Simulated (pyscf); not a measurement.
One four-centre exchange on the singlet surface with elements of a group swapped. ωB97M-D3(BJ)/def2-TZVP, kJ/mol, from the separated reactants. Structures and frequencies: ωB97X-D3(BJ)/def2-SVP in PySCF.

```
step                                                                       barrier  reaction energy  imaginary mode (i cm⁻¹)
-------------------------------------------------------------------------  -------  ---------------  -----------------------
`[OH][Si]([F])([F])[Cl]` + `[FH]` → `[OH][Si]([F])([F])[F]` + `[ClH]`         99.1            -55.8                      664
`[OH][Sn]([F])([Cl])[Cl]` + `[ClH]` → `[OH][Sn]([Cl])([Cl])[Cl]` + `[FH]`        …                …                      463
```

### Question
Some entries are withheld; supply them.

### Answer

- `[OH][Sn]([F])([Cl])[Cl]` + `[ClH]` → `[OH][Sn]([Cl])([Cl])[Cl]` + `[FH]`, barrier: 33.3
- `[OH][Sn]([F])([Cl])[Cl]` + `[ClH]` → `[OH][Sn]([Cl])([Cl])[Cl]` + `[FH]`, reaction energy: -29.5

Row 1: On the reactant side the descent ends in a complex (not fully relaxed), 23.9 kJ/mol under the separated species and 126.7 kJ/mol under the saddle at ωB97X-D3(BJ)/def2-TZVP. Row 2: On the reactant side the descent ends in a complex, 18.3 kJ/mol under the separated species and 39.4 kJ/mol under the saddle at ωB97X-D3(BJ)/def2-TZVP. On the product side the descent ends in a complex, 28.0 kJ/mol under the separated species and 90.4 kJ/mol under the saddle at ωB97X-D3(BJ)/def2-TZVP. Each row is the saddle that its search found. Elements past Kr carry the def2 core potentials, without spin-orbit coupling.
